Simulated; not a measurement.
# CH4BCl: molecular dynamics, part 2 of 2

The plan is to follow the molecule's vibrations and see whether its bonds hold. The start is relaxed first. Runs: 250 steps of 0.5 fs under a Nosé-Hoover thermostat at 200 K; 250 steps of 0.5 fs under a Langevin thermostat at 400 K. SMILES of the start: CBCl.

RKS revPBE-D4/def2-SVP. Earlier steps stand in the parts before.

## 7. Frames from the trajectory

Positions (Å) and forces (eV/Å):

```xyz
7
time_fs=15.5 T=116 dE=0.0551
B    -0.031    0.039    0.014   -0.210   -0.158    0.262
C    -0.055   -0.030    1.573    0.837    0.952   -0.091
H    -1.067   -0.039    2.005   -0.004   -0.269    0.287
H     0.639   -0.815    1.953   -0.357   -0.185    0.009
H     0.496    0.907    1.907   -0.464   -0.365   -0.086
H     0.965    0.253   -0.615    0.379    0.025   -0.230
Cl   -1.508   -0.164   -0.924   -0.181    0.000   -0.150
7
time_fs=31.0 T=95 dE=0.0715
B    -0.021    0.046    0.007   -0.266    0.248    0.325
C    -0.036    0.005    1.578   -1.166   -1.260   -0.033
H    -1.044   -0.123    2.052    0.130    0.367   -0.386
H     0.438   -0.968    1.871    0.449    0.303   -0.048
H     0.472    0.831    2.067    0.617    0.430    0.267
H     0.992    0.243   -0.624    0.110   -0.030   -0.134
Cl   -1.513   -0.168   -0.927    0.125   -0.058    0.008
7
time_fs=47.0 T=124 dE=0.0571
B    -0.023    0.089    0.028    0.049   -0.537   -0.796
C    -0.053   -0.014    1.579    1.038    0.971   -0.042
H    -1.052    0.017    2.019   -0.339   -0.094    0.311
H     0.476   -0.961    1.808   -0.079   -0.296    0.151
H     0.627    0.772    2.037   -0.524   -0.411   -0.211
H     1.000    0.155   -0.668   -0.336    0.184    0.417
Cl   -1.512   -0.175   -0.929    0.190    0.182    0.170
7
time_fs=62.5 T=104 dE=0.0767
B    -0.059    0.060    0.003    1.204    0.751    0.647
C    -0.041   -0.004    1.578   -0.805   -0.862    0.040
H    -1.054    0.096    2.073    0.683   -0.170   -0.283
H     0.398   -1.011    1.851   -0.345    0.269   -0.110
H     0.673    0.688    2.030    0.299    0.546    0.113
H     0.993    0.380   -0.580   -0.514   -0.343   -0.002
Cl   -1.504   -0.175   -0.926   -0.521   -0.191   -0.404
7
time_fs=78.0 T=81 dE=0.0999
B    -0.019    0.104    0.041   -0.750   -0.417   -1.020
C    -0.030   -0.022    1.585    0.579    0.668   -0.009
H    -0.999    0.125    2.048   -0.865    0.299    0.187
H     0.227   -1.054    1.885    0.553   -0.153    0.025
H     0.687    0.737    2.000   -0.069   -0.601    0.124
H     0.926    0.319   -0.691    0.196    0.095    0.278
Cl   -1.514   -0.181   -0.936    0.355    0.109    0.414
7
time_fs=94.0 T=98 dE=0.0992
B    -0.035    0.105   -0.003   -0.293   -0.036    1.491
C    -0.034   -0.002    1.592   -0.950   -0.362   -0.456
H    -1.055    0.168    2.056    0.762   -0.281   -0.199
H     0.287   -1.064    1.774   -0.359    0.023   -0.013
H     0.741    0.550    2.141    0.177    0.502   -0.099
H     0.995    0.315   -0.548    0.503    0.100   -0.725
Cl   -1.512   -0.184   -0.930    0.159    0.054    0.000
7
time_fs=109.5 T=143 dE=0.0820
B    -0.040    0.106    0.034   -0.550   -0.013   -0.959
C    -0.064   -0.006    1.553    1.324   -0.509    0.536
H    -1.014    0.156    2.057   -0.498    0.116    0.266
H     0.234   -1.092    1.709   -0.154    0.461    0.075
H     0.776    0.585    1.994   -0.317   -0.114    0.145
H     0.898    0.309   -0.681    0.597    0.105    0.052
Cl   -1.498   -0.182   -0.918   -0.403   -0.045   -0.116
7
time_fs=125.0 T=126 dE=0.1082
B    -0.031    0.119   -0.018    0.670   -0.263    0.957
C    -0.037   -0.028    1.571   -1.125    0.973   -0.090
H    -1.044    0.162    2.042    0.279    0.108   -0.419
H     0.131   -1.064    1.884    0.575   -0.560   -0.006
H     0.673    0.662    2.075    0.203   -0.304   -0.066
H     1.041    0.356   -0.590   -0.574   -0.013   -0.107
Cl   -1.507   -0.183   -0.918   -0.028    0.058   -0.269
```

On run 1: Against a set 200 K the second half averages 121 K with a spread of 35 K; 12 meV/atom has gone into potential energy, and a thermostat that acts over some 100 fs has not made it up in 125 fs. The conserved energy strays from its start by at most 0.11 meV/atom, 1.0 % of the mean kinetic energy, which is good for a step of 0.5 fs. The bonding pattern survives the run.

## 8. Run 2

250 steps of 0.5 fs under a Langevin thermostat at 400 K, starting from the last frame of an earlier run, with new velocities.

input.yaml reads:

```yaml
crystal:
  periodic: [false, false, false]
  atoms:
    - { symbol: B, position_ang: [-0.030952, 0.118777, -0.017652] }
    - { symbol: C, position_ang: [-0.037461, -0.027927, 1.570854] }
    - { symbol: H, position_ang: [-1.043633, 0.162216, 2.042425] }
    - { symbol: H, position_ang: [0.130944, -1.064058, 1.883706] }
    - { symbol: H, position_ang: [0.673477, 0.661654, 2.074992] }
    - { symbol: H, position_ang: [1.040916, 0.356003, -0.589555] }
    - { symbol: Cl, position_ang: [-1.507367, -0.183282, -0.918245] }
basis:
  gaussian: { orbitals: def2-SVP }
hamiltonian:
  xc: revpbe
  dispersion: d4
md:
  timestep: 0.5
  n_steps: 250
  ensemble: nvt_langevin
  temperature: 400.0
  initial_velocities: maxwell_boltzmann
  seed: 105657
  friction: 0.005
```

Command:

```bash
$ dft run input.yaml --threads 1 --pin off --max-ram 2048MiB --backend cpu --events-out ev --progress --plain --runs-dir out
```

The log of the run, shortened:

```text
Warning: RAYON_NUM_THREADS=1 ignored (pool sized by the plan → 1); use --threads N
[...]
Functional definition: revPBE
[...]
739 factors; their error is unknown
[...]
mean field -14294.07902757 eV, -525.2977153885 hartree, gradient 5.8e-5 eV, S^2 0.000000; 0 other end points of the search recorded, 0 dependent functions left out
[...]
reference -14294.07906278 eV, -525.2977166826 hartree; 16, 16 occupied and 50, 50 virtual orbitals, 739 factors
md step     0: t =     0.00 fs  T =   342.9 K  F+E_penalty+E_count = -14294.40875237 eV  E_kin = 0.310224 eV  (25 SCF iters)
[...]
md step    18: t =     9.00 fs  T =   280.0 K  F+E_penalty+E_count = -14294.29080254 eV  E_kin = 0.253375 eV  (28 SCF iters, 3 dispersion substeps)
[...]
md step    36: t =    18.00 fs  T =   260.6 K  F+E_penalty+E_count = -14294.25518900 eV  E_kin = 0.235810 eV  (27 SCF iters, 3 dispersion substeps)
[...]
md step    54: t =    27.00 fs  T =   287.4 K  F+E_penalty+E_count = -14294.28778445 eV  E_kin = 0.260084 eV  (28 SCF iters, 3 dispersion substeps)
[...]
md step    72: t =    36.00 fs  T =   222.0 K  F+E_penalty+E_count = -14294.27064715 eV  E_kin = 0.200830 eV  (28 SCF iters, 3 dispersion substeps)
md step    73: t =    36.50 fs  T =   204.9 K  F+E_penalty+E_count = -14294.26926199 eV  E_kin = 0.185368 eV  (28 SCF iters, 3 dispersion substeps)
md step    74: t =    37.00 fs  T =   236.8 K  F+E_penalty+E_count = -14294.28371783 eV  E_kin = 0.214222 eV  (28 SCF iters, 3 dispersion substeps)
```

## 9. More of the same log: dynamics from the last frame of an earlier run

The log, continued, shortened:

```text
md step    75: t =    37.50 fs  T =   269.1 K  F+E_penalty+E_count = -14294.31155955 eV  E_kin = 0.243510 eV  (26 SCF iters, 3 dispersion substeps)
[...]
md step    99: t =    49.50 fs  T =   207.1 K  F+E_penalty+E_count = -14294.15691795 eV  E_kin = 0.187423 eV  (29 SCF iters, 3 dispersion substeps)
[...]
md step   123: t =    61.50 fs  T =   280.0 K  F+E_penalty+E_count = -14294.26171594 eV  E_kin = 0.253329 eV  (28 SCF iters, 3 dispersion substeps)
[...]
md step   147: t =    73.50 fs  T =   275.5 K  F+E_penalty+E_count = -14294.28379872 eV  E_kin = 0.249291 eV  (29 SCF iters, 3 dispersion substeps)
[...]
md step   170: t =    85.00 fs  T =   269.1 K  F+E_penalty+E_count = -14294.24827741 eV  E_kin = 0.243446 eV  (26 SCF iters, 3 dispersion substeps)
md step   171: t =    85.50 fs  T =   295.8 K  F+E_penalty+E_count = -14294.27113561 eV  E_kin = 0.267688 eV  (29 SCF iters, 3 dispersion substeps)
```

## 10. More of the same log: dynamics from the last frame of an earlier run

Output, continued, shortened:

```text
md step   172: t =    86.00 fs  T =   306.0 K  F+E_penalty+E_count = -14294.28482795 eV  E_kin = 0.276852 eV  (29 SCF iters, 3 dispersion substeps)
[...]
md step   191: t =    95.50 fs  T =   361.3 K  F+E_penalty+E_count = -14294.28899050 eV  E_kin = 0.326869 eV  (28 SCF iters, 3 dispersion substeps)
[...]
md step   210: t =   105.00 fs  T =   274.4 K  F+E_penalty+E_count = -14294.25664188 eV  E_kin = 0.248320 eV  (29 SCF iters, 3 dispersion substeps)
[...]
md step   229: t =   114.50 fs  T =   411.8 K  F+E_penalty+E_count = -14294.37038051 eV  E_kin = 0.372618 eV  (28 SCF iters, 3 dispersion substeps)
[...]
md step   248: t =   124.00 fs  T =   217.8 K  F+E_penalty+E_count = -14294.18007977 eV  E_kin = 0.197081 eV  (28 SCF iters, 3 dispersion substeps)
md step   249: t =   124.50 fs  T =   224.8 K  F+E_penalty+E_count = -14294.19058283 eV  E_kin = 0.203444 eV  (28 SCF iters, 3 dispersion substeps)
[...]
md step   250: t =   125.00 fs  T =   257.9 K  F+E_penalty+E_count = -14294.21074810 eV  E_kin = 0.233347 eV  (26 SCF iters, 3 dispersion substeps)
Total energy: -14294.21078340 eV, -525.3025573260 hartree
Atom 0 at    -0.174422     0.042563     0.240027 Å, force     1.437090    -0.657211     0.768905 eV/Å
Atom 1 at    -0.115623    -0.165012     1.825627 Å, force    -1.540686     2.385085    -0.502172 eV/Å
Atom 2 at    -1.127617    -0.096388     2.251357 Å, force    -0.443143     0.376369     0.294167 eV/Å
Atom 3 at     0.089430    -1.184569     2.031056 Å, force     1.077448    -1.780684     0.223853 eV/Å
Atom 4 at     0.544710     0.548652     2.415267 Å, force    -0.218575    -0.743205    -0.673043 eV/Å
Atom 5 at     0.921023     0.016524    -0.283801 Å, force     0.028411     0.307146    -0.381219 eV/Å
Atom 6 at    -1.532547     0.004370    -0.864999 Å, force    -0.340546     0.112499     0.269509 eV/Å
Dipole moment:     0.023848    -0.018029     0.201889 e Å
```

Run time: 5.8 min. Hardware: 1 thread of Arm Neoverse V1, shared host; peak memory 0.11 GiB.

## 11. Frames and traces

The trajectory, every 10 steps (energies from step 0):

| time (fs) | T (K) | potential energy change (meV/atom) |
| --- | --- | --- |
| 0.0 | 343 | 0.0 |
| 5.0 | 268 | 10.4 |
| 10.0 | 312 | 14.1 |
| 15.0 | 206 | 30.3 |
| 20.0 | 271 | 17.9 |
| 25.0 | 299 | 19.6 |
| 30.0 | 220 | 27.6 |
| 35.0 | 275 | 13.0 |
| 40.0 | 383 | 2.2 |
| 45.0 | 313 | 16.0 |
| 50.0 | 239 | 31.9 |
| 55.0 | 329 | 24.2 |
| 60.0 | 328 | 14.6 |
| 65.0 | 285 | 15.2 |
| 70.0 | 264 | 19.3 |
| 75.0 | 259 | 20.1 |
| 80.0 | 305 | 18.7 |
| 85.0 | 269 | 22.9 |
| 90.0 | 293 | 23.6 |
| 95.0 | 357 | 18.7 |
| 100.0 | 409 | 8.7 |
| 105.0 | 274 | 21.7 |
| 110.0 | 306 | 18.7 |
| 115.0 | 404 | 4.8 |
| 120.0 | 217 | 29.3 |
| 125.0 | 258 | 28.3 |

time (fs), T (K) and a bar:
```
      0.0        343 ##################
      5.5        299 ############
     11.0        367 #####################
     16.5        215 ##
     21.5        320 ###############
     27.0        287 ###########
     32.5        336 #################
     38.0        316 ##############
     43.5        267 ########
     49.0        197 
     54.5        346 ##################
     60.0        328 ################
     65.0        285 ###########
     70.5        262 ########
     76.0        219 ###
     81.5        227 ####
     87.0        302 #############
     92.5        370 #####################
     98.0        445 ##############################
    103.5        306 #############
    108.5        208 #
    114.0        396 ########################
    119.5        225 ###
    125.0        258 #######
```

Maxima of the velocity power spectrum (cm⁻¹, relative height; resolution about 530 cm⁻¹): 930 (100), 2540 (47), 3000 (56).

## 12. Snapshots as a file

Extended XYZ, with forces in eV/Å:

```xyz
7
time_fs=15.5 T=190 dE=0.2137
B    -0.075    0.064    0.070    1.295   -0.058   -2.390
C    -0.089   -0.002    1.591    0.263    0.633    1.175
H    -1.119    0.024    2.088    1.217   -0.188   -0.330
H     0.432   -0.992    1.638   -0.402   -0.377    0.438
H     0.704    0.642    2.106   -0.936   -0.284   -0.432
H     0.949    0.050   -0.741   -0.775    0.243    1.471
Cl   -1.491   -0.167   -0.951   -0.662    0.030    0.068
7
time_fs=31.0 T=225 dE=0.1840
B    -0.053    0.023    0.066    0.601    0.039    0.126
C    -0.105   -0.016    1.655    0.666   -1.874   -1.587
H    -1.042   -0.104    2.132   -1.970    0.201    0.663
H     0.371   -1.019    1.918    0.092    0.611   -0.265
H     0.487    0.730    2.143    0.894    0.963    0.471
H     1.147    0.102   -0.404   -1.471   -0.047   -0.086
Cl   -1.538   -0.131   -0.986    1.188    0.108    0.678
7
time_fs=47.0 T=292 dE=0.1560
B    -0.113   -0.035    0.098   -0.537   -0.375   -0.324
C    -0.171   -0.091    1.664   -0.860    1.180    0.022
H    -1.255    0.002    2.045    1.254   -0.003   -0.306
H     0.312   -0.932    2.196    0.201   -0.102   -0.195
H     0.435    0.850    1.910   -0.567   -0.683    0.259
H     0.779    0.141   -0.665    1.197    0.055    0.292
Cl   -1.524   -0.099   -0.971   -0.689   -0.072    0.252
7
time_fs=62.5 T=301 dE=0.1392
B    -0.097   -0.067    0.064   -0.930    0.230    1.933
C    -0.276   -0.087    1.612    1.304    0.202    1.000
H    -1.296   -0.102    2.006   -0.409   -0.097    0.178
H     0.319   -0.970    2.019   -0.483    0.442   -0.216
H     0.290    0.797    2.091   -0.550   -0.729   -0.566
H     1.007    0.020   -0.245    1.486    0.013   -1.382
Cl   -1.515   -0.073   -0.919   -0.417   -0.060   -0.948
7
time_fs=78.0 T=197 dE=0.2171
B    -0.008   -0.047    0.125   -2.519   -0.196   -0.238
C    -0.303   -0.090    1.657   -0.863   -0.128   -1.263
H    -1.381   -0.181    1.905    0.131    0.105   -0.164
H     0.183   -1.010    1.911    0.707   -1.343    0.788
H     0.131    0.672    2.251    0.899    1.272    0.987
H     0.918   -0.253   -0.563    1.217    0.145   -0.099
Cl   -1.519   -0.064   -0.887    0.428    0.146   -0.012
7
time_fs=94.0 T=337 dE=0.1329
B    -0.102   -0.052    0.134    1.600    0.277    1.478
C    -0.248   -0.110    1.720   -0.267   -0.452    1.004
H    -1.342   -0.123    1.964    0.284    0.108    0.194
H     0.148   -1.124    2.145   -0.204    1.330   -0.619
H     0.238    0.745    2.346   -0.387   -1.136   -1.043
H     1.060    0.015   -0.293   -0.636   -0.078   -0.406
Cl   -1.516   -0.033   -0.862   -0.390   -0.048   -0.608
7
time_fs=109.5 T=278 dE=0.1564
B    -0.113   -0.027    0.240   -0.073    0.325   -1.514
C    -0.247   -0.130    1.770    0.324   -1.234   -0.163
H    -1.206    0.009    2.323    0.409   -0.198   -0.307
H     0.329   -1.072    2.027   -0.785   -0.011    0.039
H     0.549    0.522    2.069    0.700    1.464    0.914
H     0.967    0.131   -0.404   -0.655   -0.300    0.817
Cl   -1.520   -0.004   -0.864    0.081   -0.046    0.214
7
time_fs=125.0 T=258 dE=0.1980
B    -0.174    0.043    0.240    1.437   -0.657    0.769
C    -0.116   -0.165    1.826   -1.541    2.385   -0.502
H    -1.128   -0.096    2.251   -0.443    0.376    0.294
H     0.089   -1.185    2.031    1.077   -1.781    0.224
H     0.545    0.549    2.415   -0.219   -0.743   -0.673
H     0.921    0.017   -0.284    0.028    0.307   -0.381
Cl   -1.532    0.004   -0.865   -0.341    0.113    0.270
```

Reading of run 2. Against a set 400 K the second half averages 294 K with a spread of 66 K; 20 meV/atom has gone into potential energy, and a thermostat that acts over some 200 fs has not made it up in 125 fs. The bonding pattern survives the run.

## 13. What came out

What follows sums up all 2 parts.

| quantity | value |
| --- | --- |
| relaxation of the start | 9 moves, 0.145 eV lower |
| run 1: length | 250 steps of 0.5 fs |
| run 1: temperature, first and last step | 200 and 126 K |
| run 1: temperature, second half | mean 121 K, from 35 to 180 K |
| run 1: potential energy, second half | +12 meV/atom from this run's first step |
| run 1: largest change of the conserved energy | 0.11 meV/atom |
| run 1: bonds formed or broken | 0 |
| run 2: length | 250 steps of 0.5 fs |
| run 2: temperature, first and last step | 343 and 258 K |
| run 2: temperature, second half | mean 294 K, from 184 to 462 K |
| run 2: potential energy, second half | +20 meV/atom from this run's first step |
| run 2: bonds formed or broken | 0 |

What this shows: Mean temperatures of the second halves: 121 K, 294 K. No bond formed or broke in any run. 125 fs on 7 atoms is far too short and small for converged averages. The nuclei move classically, without zero-point motion, which matters most for hydrogen.
